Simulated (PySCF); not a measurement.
cyanoketene, C₃HNO, SMILES N#CC=C=O, point group Cs.

Force field and properties: KT3/6-311G** (PySCF, grid level 2). Vibrational terms come from second-order perturbation theory with semi-diagonal cubic constants, by steps of ±0.6 along the normal coordinates of each isotopologue. The parent has the commonest isotopes.

Equilibrium geometry (Å):

```
atom        x        y        z
  N1   2.2193  -0.8394   0.2184
  C2   1.1961  -0.2904   0.3303
  C3  -0.0235   0.3945   0.4818
  C4  -1.1532  -0.0902  -0.0208
  O5  -2.1487  -0.4970  -0.4517
  H6  -0.0776   1.3304   1.0089
```

(1) Give the equilibrium and ground-state rotational constants (MHz) of parent; ²H at 6.

(2) How is the parent's vibrational correction B0 − Be made up?

(3) And its quartic centrifugal distortion constants from the harmonic force field?

(4) Which nuclear quadrupole couplings χaa, χbb, χcc (MHz) does the parent show, at equilibrium and averaged?

A mode lies under 250 cm⁻¹, where this perturbation treatment is rough.

Answers

(1) 
```csv
species,Ae,Be,Ce,A0,B0,C0,Δ0 (u Å²),harmonic ZPE (cm⁻¹)
parent,29989,2791.4,2553.7,30471,2780.4,2543.5,0.342,6915
²H at 6,24986,2791.4,2510.9,25250,2782.9,2502.4,0.345,6270
```

Δ0 = Ic − Ia − Ib from the ground-state constants.

(2) 
```json
{"axis": "a", "harmonic": "354", "Coriolis": "-65.7", "cubic": "195", "total (MHz)": "483"}
{"axis": "b", "harmonic": "3.68", "Coriolis": "-0.594", "cubic": "-14.1", "total (MHz)": "-11"}
{"axis": "c", "harmonic": "1.57", "Coriolis": "-1.37", "cubic": "-10.4", "total (MHz)": "-10.2"}
```

(3) Asymmetric top, A reduction, Ir representation: ΔJ = 1.6 kHz, ΔJK = -125 kHz, ΔK = 3080 kHz, δJ = 0.376 kHz, δK = 6.39 kHz.

(4) 14N at 1: -2.3, 1.4, 0.9 and -2.3, 1.4, 0.9.

The PySCF run behind this (6 atoms in its input) took 4.3 min of wall time on one thread of AMD EPYC 9R45, with a peak memory of 0.46 GiB. The host was shared with other jobs.
